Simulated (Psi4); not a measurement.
# [CF3]+ (SMILES F[C+](F)F), step by step

Wanted: a geometry optimisation (B3LYP-D3(BJ)/def2-TZVP), then vibrational wavenumbers of [CF3]+. Input form: a Python script.

The results are computed with Psi4 1.11.

## 1. The structure to begin with

[CF3]+ has 4 atoms, charge +1, and is taken as a singlet. SMILES: `F[C+](F)F`. The coordinates come from a PBE0-D4/def2-TZVP relaxation. The run starts from this shape.

Bond lengths: F1–C2 1.230 Å, C2–F3 1.230 Å, C2–F4 1.230 Å. Angles: F1–C2–F3 120.0°, F1–C2–F4 120.0°, F3–C2–F4 120.0°.

## 2. A structure relaxation at B3LYP-D3(BJ)/def2-TZVP (density fitting) (run 1)

Input file run.py:

```python
import psi4

psi4.set_memory('1600 MB')
psi4.set_num_threads(1)
psi4.set_output_file('run.log', False)

molecule = psi4.geometry("""
1 1
F
C 1 1.229636
F 2 1.229663 1 119.99997
F 2 1.229643 1 119.99607 3 -179.99577
""")

psi4.set_options({
    'basis': 'def2-TZVP',
    'geom_maxiter': 60,
})

energy_value, wavefunction = psi4.optimize('B3LYP-D3(BJ)', return_wfn=True)
print('E =', round(energy_value, 9))
print(molecule.to_string(dtype='xyz', units='Angstrom'))
```

Started as:

```bash
python run.py
```

run.log:

```text
-----------------------------------------

    			 OPTKING 3.0: for geometry optimizations

    			        with contributions from

    			-----------------------------------------

		 -- Optimization Parameters --
	GEOM_MAXITER                   =              60
	ALG_GEOM_MAXITER               =              50
	PRINT                          =               1
	OPT_TYPE                       =             MIN
	STEP_TYPE                      =             RFO
	PROGRAM                        =            PSI4
	STEEPEST_DESCENT_TYPE          =         OVERLAP
	CONJUGATE_GRADIENT_TYPE        =        FLETCHER
	OPT_COORDINATES                =        INTERNAL
	RFO_FOLLOW_ROOT                =           False
	RFO_ROOT                       =               0
	ACCEPT_SYMMETRY_BREAKING       =           False
	DYNAMIC_LVL                    =               0
	DYNAMIC_LVL_MAX                =               0
	IRC_STEP_SIZE                  =             0.2
	IRC_DIRECTION                  =         FORWARD
	IRC_POINTS                     =              20
	IRC_MODE                       =          NORMAL
	IRC_CONVERGENCE                =            -0.7
	INTRAFRAG_STEP_LIMIT           =             0.5
	INTRAFRAG_STEP_LIMIT_MIN       =           0.001
	INTRAFRAG_STEP_LIMIT_MAX       =             1.0
	INTERFRAG_STEP_LIMIT           =             0.5
	INTERFRAG_STEP_LIMIT_MIN       =           0.001
	INTERFRAG_STEP_LIMIT_MAX       =             1.0
	ENSURE_BT_CONVERGENCE          =           False
	SIMPLE_STEP_SCALING            =           False
	CONSECUTIVE_BACKSTEPS          =               0
	RFO_NORMALIZATION_MAX          =             100
	RSRFO_ALPHA_MAX                =     100000000.0
	PRINT_TRAJECTORY_XYZ_FILE      =           False
	WRITE_TRAJECTORY               =           False
	FROZEN_DISTANCE                =
	FROZEN_BEND                    =
gradient() will perform analytic gradient computation.

   => Loading Basis Set <=

    Name: DEF2-TZVP
    Role: ORBITAL
    Keyword: BASIS

   => B3LYP-D3(BJ): Empirical Dispersion <=

        s6 =       1.000000
        s8 =       1.988900
        a1 =       0.398100
        a2 =       4.421100

         ---------------------------------------------------------
                                   SCF
                              RKS Reference
                        1 Threads,   1525 MiB Core
         ---------------------------------------------------------

  ==> Geometry <==

    Molecular point group: c1
    Full point group: C1

    Geometry (in Angstrom), charge = 1, multiplicity = 1:

       Center              X                  Y                   Z               Mass
    ------------   -----------------  -----------------  -----------------  -----------------
         F            0.000021649246    -0.000006752791    -1.229620414114    18.998403162730
         C            0.000021649246    -0.000006752791     0.000015585886    12.000000000000
         F            0.000021649246    -1.064926470809     0.614846528296    18.998403162730
         F           -0.000056972848     1.064937488879     0.614764041273    18.998403162730

  Running in c1 symmetry.

  Rotational constants: A =      0.39125  B =      0.39120  C =      0.19561 [cm^-1]
  Rotational constants: A =  11729.32921  B =  11727.95304  C =   5864.32054 [MHz]
  Nuclear repulsion =  130.092759845530310

  Charge       = 1
  Multiplicity = 1
  Electrons    = 32
  Nalpha       = 16
  Nbeta        = 16

  ==> Algorithm <==

  SCF Algorithm Type is DF.
  DIIS enabled.
  MOM disabled.
  Fractional occupation disabled.
  Guess Type is SAD.
  Energy threshold   = 1.00e-08
  Density threshold  = 1.00e-08
  Integral threshold = 1.00e-12

  ==> Primary Basis <==

  Basis Set: DEF2-TZVP
    Blend: DEF2-TZVP
    Number of shells: 44
    Number of basis functions: 124
    Number of Cartesian functions: 144
    Spherical Harmonics?: true
    Max angular momentum: 3

  ==> DFT Potential <==

   => LibXC <=

    Version 7.1.2

   => Composite Functional: B3LYP-D3BJ2B <=

    B3LYP-d3bj2b Hyb-GGA Exchange-Correlation Functional

    Deriv               =              1
    GGA                 =           TRUE
    Meta                =          FALSE

    Exchange Hybrid     =           TRUE
    MP2 Hybrid          =          FALSE

   => Exchange Functionals <=

    0.0800   Slater exchange
    0.7200         Becke 88

   => Exact (HF) Exchange <=

    0.2000               HF

   => Correlation Functionals <=

    0.1900   Vosko, Wilk & Nusair (VWN5_RPA)
    0.8100   Lee, Yang & Parr

   => LibXC Density Thresholds  <==

    XC_HYB_GGA_XC_B3LYP:  1.00E-15

   => Molecular Quadrature <=

    Radial Scheme          =       TREUTLER
    Pruning Scheme         =           NONE
    Nuclear Scheme         =       TREUTLER

    Blocking Scheme        =         OCTREE
    BS radius alpha        =              1
    Pruning alpha          =              1
    Radial Points          =             75
    Spherical Points       =            302
    Total Points           =          87990
    Total Blocks           =            712
    Max Points             =            256
    Max Functions          =            121
    Weights Tolerance      =       1.00E-15

   => Loading Basis Set <=

    Name: (DEF2-TZVP AUX)
    Role: JKFIT
    Keyword: DF_BASIS_SCF
 [ 0.00001160  0.00001747  0.00000506]
 [-0.00000411  0.00788940 -0.00459681]
 [-0.00000337 -0.00807902 -0.00475368]]
[... 17 lines of this table left out ...]
	   0.000000   0.001000

[... 32 lines left out ...]
	                                 ==> Convergence Check <==
[... 8 lines left out ...]
	  Convergence Criteria     1.00e-06 *    3.00e-04 *             o    1.20e-03 *             o~
[... 49 lines left out ...]
	Measures of convergence in internal coordinates in au.
[... 23 lines left out ...]
	Current energy:      -337.3826246377
[... 37 lines left out ...]
	   Step    Total Energy     Delta E     Max Force     RMS Force      Max Disp      RMS Disp
[... 48 lines left out ...]
INFO     [psi4.optking.displace:415] 	Successfully converged to displaced geometry.
[... 43 lines left out ...]
	Measures of convergence in internal coordinates in au.
[... 11 lines left out ...]
INFO     [psi4.optking.stepAlgorithms:296] 	Convergence check returned False
[... 45 lines left out ...]
	Measures of convergence in internal coordinates in au.
[... 11 lines left out ...]
	                      ===> Final Convergence Report <===
[... 47 lines left out ...]
    Final Occupation by Irrep:
[... 10 lines left out ...]
    One-Electron Energy =                -713.7410223991031444
[... 2 lines left out ...]
    Empirical Dispersion Energy =          -0.0020569898775381
[... 16 lines left out ...]
 Dipole X            :          0.0505544            0.0244726            0.0750269
[... 109 lines left out ...]
    Weights Tolerance      =       1.00E-15
[... 52 lines left out ...]
	   Step    Total Energy     Delta E     Max Force     RMS Force      Max Disp      RMS Disp
[... 206 lines left out ...]
                           Total Energy        Delta E     RMS |[F,P]|
[... 3 lines left out ...]
   @DF-RKS iter   2:  -337.38328783072393    1.28799e-04   2.98536e-04 ADIIS/DIIS
[... 2 lines left out ...]
   @DF-RKS iter   5:  -337.38368843274390   -3.59770e-07   3.99112e-06 DIIS
[... 2 lines left out ...]
   @DF-RKS iter   8:  -337.38368851167996   -7.85576e-11   1.77142e-08 DIIS
[... 28 lines left out ...]
    Final Occupation by Irrep:
[... 10 lines left out ...]
    One-Electron Energy =                -713.7477435908159578
[... 2 lines left out ...]
    Empirical Dispersion Energy =          -0.0020568897270254
[... 16 lines left out ...]
 Dipole X            :          0.0020860            0.0010097            0.0030957
[... 109 lines left out ...]
    Weights Tolerance      =       1.00E-15
[... 52 lines left out ...]
	   Step    Total Energy     Delta E     Max Force     RMS Force      Max Disp      RMS Disp
[... 206 lines left out ...]
                           Total Energy        Delta E     RMS |[F,P]|
[... 3 lines left out ...]
   @DF-RKS iter   2:  -337.38369111651173   -1.46856e-07   6.20737e-06 DIIS
[... 2 lines left out ...]
   @DF-RKS iter   5:  -337.38369130462337   -5.59794e-10   9.86735e-08 DIIS
[... 2 lines left out ...]
  Energy and wave function converged.
[... 36 lines left out ...]
    Nuclear Repulsion Energy =            129.4565855290014724
[... 2 lines left out ...]
    DFT Exchange-Correlation Energy =     -29.4672544061997002
[... 2 lines left out ...]
    Total Energy =                       -337.3836913046716859
[... 3 lines left out ...]
Properties will be evaluated at   0.000000,   0.000000,   0.000000 [a0]

Properties computed using the SCF density matrix

 Multipole Moments:

 ------------------------------------------------------------------------------------
     Multipole            Electronic (a.u.)      Nuclear  (a.u.)        Total (a.u.)
 ------------------------------------------------------------------------------------

 L = 1.  Multiply by 2.5417464519 to convert [e a0] to [Debye]
 Dipole X            :          0.0000159            0.0000077            0.0000236
 Dipole Y            :          0.0000757            0.0000381            0.0001137
 Dipole Z            :          0.0000260           -0.0000074            0.0000185
 Magnitude           :                                                    0.0001176

 ------------------------------------------------------------------------------------

	total time  =          2 seconds =       0.03 minutes

         ------------------------------------------------------------
                                   SCF GRAD
         ------------------------------------------------------------

  ==> Geometry <==

    Molecular point group: c1
    Full point group: C1

    Geometry (in Angstrom), charge = 1, multiplicity = 1:

       Center              X                  Y                   Z               Mass
    ------------   -----------------  -----------------  -----------------  -----------------
         F            0.000012920171     0.000063913998    -1.235739084534    18.998403162730
         C            0.000012920171     0.000063913998    -0.000012438825    12.000000000000
         F            0.000012920171    -1.070146357477     0.617594152518    18.998403162730
         F           -0.000034001137     1.070042073350     0.618152788776    18.998403162730

  Nuclear repulsion =  129.456585529001472

  ==> Basis Set <==

  Basis Set: DEF2-TZVP
    Blend: DEF2-TZVP
    Number of shells: 44
    Number of basis functions: 124
    Number of Cartesian functions: 144
    Spherical Harmonics?: true
    Max angular momentum: 3

  ==> DFJKGrad: Density-Fitted SCF Gradients <==

    Gradient:                    1
    J tasked:                  Yes
    K tasked:                  Yes
    wK tasked:                  No
    Integrals threads:           1
    Memory [MiB]:             1144
    Schwarz Cutoff:          1E-12
    Fitting Condition:       1E-10

   => Auxiliary Basis Set <=

  Basis Set: (DEF2-TZVP AUX)
    Blend: DEF2-UNIVERSAL-JKFIT
    Number of shells: 100
    Number of basis functions: 306
    Number of Cartesian functions: 368
    Spherical Harmonics?: true
    Max angular momentum: 4

  ==> DFT Potential <==

   => LibXC <=

    Version 7.1.2

   => Composite Functional: B3LYP-D3BJ2B <=

    B3LYP-d3bj2b Hyb-GGA Exchange-Correlation Functional

    Deriv               =              1
    GGA                 =           TRUE
    Meta                =          FALSE

    Exchange Hybrid     =           TRUE
    MP2 Hybrid          =          FALSE

   => Exchange Functionals <=

    0.0800   Slater exchange
    0.7200         Becke 88

   => Exact (HF) Exchange <=

    0.2000               HF

   => Correlation Functionals <=

    0.1900   Vosko, Wilk & Nusair (VWN5_RPA)
    0.8100   Lee, Yang & Parr

   => LibXC Density Thresholds  <==

    XC_HYB_GGA_XC_B3LYP:  1.00E-15

   => Molecular Quadrature <=

    Radial Scheme          =       TREUTLER
    Pruning Scheme         =           NONE
    Nuclear Scheme         =       TREUTLER

    Blocking Scheme        =         OCTREE
    BS radius alpha        =              1
    Pruning alpha          =              1
    Radial Points          =             75
    Spherical Points       =            302
    Total Points           =          87949
    Total Blocks           =            711
    Max Points             =            255
    Max Functions          =            121
    Weights Tolerance      =       1.00E-15

  -Total Gradient:
     Atom            X                  Y                   Z
    ------   -----------------  -----------------  -----------------
       1       -0.000002417569    -0.000138956707    -0.000218824732
       2        0.000007071580    -0.000012586369     0.000039077054
       3       -0.000002353966     0.000091307577    -0.000075820540
       4       -0.000002312571    -0.000111908944     0.000021602079

	total time  =          1 seconds =       0.02 minutes

    			-----------------------------------------

    			 OPTKING 3.0: for geometry optimizations

    			        with contributions from

    			-----------------------------------------

	                            ===> Fragment 1 <==

	 Z (Atomic Numbers)          Masses                          Geom
	       9.000000            18.998403          0.00002442  0.00012078 -2.33520843
	       6.000000            12.000000          0.00002442  0.00012078 -0.00002351
	       9.000000            18.998403          0.00002442 -2.02228353  1.16708380
	       9.000000            18.998403         -0.00006425  2.02208646  1.16813947

	 - Coordinate -           - BOHR/RAD -       - ANG/DEG -
	 R(1,2)           =         2.335185           1.235727
	 R(2,3)           =         2.335007           1.235633
	 R(2,4)           =         2.335155           1.235711
[... 5 lines of this table left out ...]
	 O(4,2,1,3)       =         0.000038           0.002176

	        --- Internal Coordinate Step in ANG or DEG, aJ/ANG or AJ/DEG ---
	-------------------------------------------------------------------------------
	           Coordinate      Previous         Force          Change          New
	           ----------      --------        ------          ------        ------
	               R(1,2)       1.23573       -0.00132       -0.00009       1.23564
	               R(2,3)       1.23563        0.00103        0.00007       1.23571
	               R(2,4)       1.23571        0.00016        0.00002       1.23573
[... 5 lines of this table left out ...]
	           O(4,2,1,3)       0.00218       -0.00000        0.00640       0.00857
	-------------------------------------------------------------------------------

	                                 ==> Convergence Check <==

	Measures of convergence in internal coordinates in au.

	Criteria marked as inactive (o), active & met (*), and active & unmet ( ).

	----------------------------------------------------------------------------------------------
	   Step    Total Energy     Delta E     Max Force     RMS Force      Max Disp      RMS Disp
	----------------------------------------------------------------------------------------------
	  Convergence Criteria     1.00e-06 *    3.00e-04 *             o    1.20e-03 *             o
	----------------------------------------------------------------------------------------------
	     5    -337.38369130   -2.79e-06      1.60e-04 *    9.53e-05 o    6.23e-04 *    2.86e-04 o  ~
	----------------------------------------------------------------------------------------------

Next Geometry in Ang
	Fragment 1 (Ang)

	    F   0.0000014113   0.0002688191  -1.2355507420
	    C   0.0000474237  -0.0000391351   0.0000874296
	    F   0.0000014272  -1.0703893328   0.6175977295
	    F  -0.0000455028   1.0701831927   0.6178610009

    Final optimized geometry and variables:
    Molecular point group: c1
    Full point group: C1

    Geometry (in Angstrom), charge = 1, multiplicity = 1:

    F
    C             1    1.235727
    F             2    1.235633      1  119.988772
    F             2    1.235711      1  120.016586      3 -179.997487
```

The script printed:

```text
Optimizer: Optimization complete!
E = -337.383691305
4
1 1 CF3
F                     0.000012920171     0.000063913998    -1.235739084534
C                     0.000012920171     0.000063913998    -0.000012438825
F                     0.000012920171    -1.070146357477     0.617594152518
F                    -0.000034001137     1.070042073350     0.618152788776
```

Run time: 22 s. Hardware: 1 thread of Intel Xeon Platinum 8488C (Sapphire Rapids), shared host; peak memory 0.56 GiB.

The path in brief:

```
step  energy from the first frame kept (eV)  largest force (eV/Å)
   0                                 0.0000                0.4820
   1                                -0.0042                0.0625
   2                                 0.0245                1.1618
   3                                -0.0045                0.0479
   4                                -0.0045                0.0133
```

After the run. Bond lengths: F1–C2 1.236 Å, C2–F3 1.236 Å, C2–F4 1.236 Å. Angles: F1–C2–F3 120.0°, F1–C2–F4 120.0°, F3–C2–F4 120.0°.

(Part 1 of 2 ends here.)
